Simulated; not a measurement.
Two spin states of CH, each at its own minimum; 2S+1 = 2, 4 were tried, and the measured ground state has 2.

Each state is the lowest solution found for its spin in def2 and cc sets.

Programs: an electronic-structure code (Gaussian orbitals). Each number belongs to the level named beside it.

Question: One of these levels gives 21.61 kcal/mol for the energy of the multiplicity-4 state above the multiplicity-2 state. Which?
A) PBE0/def2-TZVPP
B) PBE/def2-TZVPP
C) wB97X-V/def2-TZVPP

Answer: C, wB97X-V/def2-TZVPP. The others give 14.32 (PBE/def2-TZVPP), 12.58 (PBE0/def2-TZVPP)

Doubts at one or more of the structures used: a spin-contaminated determinant (PBE0/def2-TZVPP).

The program is a first-principles code.
